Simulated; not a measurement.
Compare A (`CC(C)C=O`) with its isomer B (`OC1CCC1`).

Computed with an electronic-structure code on PBE0-D4/def2-TZVP structures; ΔE is electronic, products minus reactants. CCSD(T)/CBS is the MP2 limit (def2-TZVPP, def2-QZVPP) plus CCSD(T) − MP2 in def2-TZVPP, frozen cores. DFT in def2-TZVPP. B3LYP here is the variant with VWN-RPA as its local correlation; programs differ in this. Each species was taken in one conformer, which may not be the lowest.

Which isomer does CCSD(T)/CBS put lower? Give the gap. (Best estimate.)

Computed: A, by 15.0 kcal/mol.

Give E(B) − E(A) in kcal/mol with B3LYP-D4, HF/def2-TZVPP, B3LYP, ωB97M-V, PBE0-D4, CCSD/def2-TZVPP, BLYP-D4. (An estimate is asked.)

The calculation gave: B3LYP-D4 18.5, HF/def2-TZVPP 19.9, B3LYP 18.6, ωB97M-V 14.7, PBE0-D4 12.9, CCSD/def2-TZVPP 15.4, BLYP-D4 20.9. None reverses the order clearly.

Does the order hold for the free energy at 298.15 K (harmonic terms from PBE0-D4)? (An estimate is asked.)

The calculation gave: Yes: G(B) − G(A) = +17.7 kcal/mol, for one conformer each.

Largest T1 diagnostic: 0.012.

From PBE to PBE0 (25 % exact exchange), in def2-TZVPP and without D4, E(B) − E(A) moves by −2.3 kcal/mol. Leaving LDA and LC-ωPBE aside and taking each functional with its dispersion term where it has one, the values, not all of them listed here, spread over 8.5 kcal/mol, from PBE-QIDH to BLYP-D4. LDA lies −5.9 kcal/mol from PBE without D4.

Wall times of runs on species here (13 atoms): BLYP-D4/def2-TZVPP single point (2 runs), 1.7 to 1.9 s each; B3LYP-D4/def2-TZVPP single point (2 runs), 3.4 to 3.5 s each; MP2/def2-QZVPP single point (2 runs), 20 to 24 s each; PBE0-D4/def2-TZVP vibrational analysis (2 runs), 2.2 min each. They ran on 4 threads of Arm Neoverse V2 or Intel Xeon Platinum 8375C. The hosts were shared, so the times are rough. The program was a development build.
